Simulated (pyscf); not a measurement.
A first-order saddle from PySCF, ωB97X-D3(BJ)/def2-SVP:

```
Ga
H 1 1.5485
C 1 1.9556 2 137.54
H 3 1.1001 1 110.46 2 -179.81
H 3 1.1006 4 108.38 1 121.42
H 3 1.1006 4 108.38 5 117.15
H 1 1.6984 2 109.24 3 180.00
H 7 1.0957 1 74.75 2 89.87
H 7 1.0958 8 149.50 1 0.55
```
Charge 0, spin multiplicity 1.

Surface: singlet, charge 0. Lowest wavenumbers (cm⁻¹): 1481i, 117, 312, 429, 600.

What reaction is this the transition state of?

H₃C–GaH₂ (SMILES [CH3][GaH2]) + H₂ (SMILES [H][H]) ⇌ H₃C–GaH₂ (SMILES [CH3][GaH2]) + H₂ (SMILES [H][H]), a four-centre exchange read from left to right: Ga–H, H–H broken and Ga–H, H–H formed. At ωB97M-D3(BJ)/def2-TZVP it lies +26.3 kcal/mol from the left side and +26.3 kcal/mol from the right (each side as separated species at their lowest minima found). At the saddle there is also a short Ga–H contact that neither side keeps. One saddle was located; it need not be the lowest between these sides. Elements up to Kr have no core potential and no relativistic terms here.
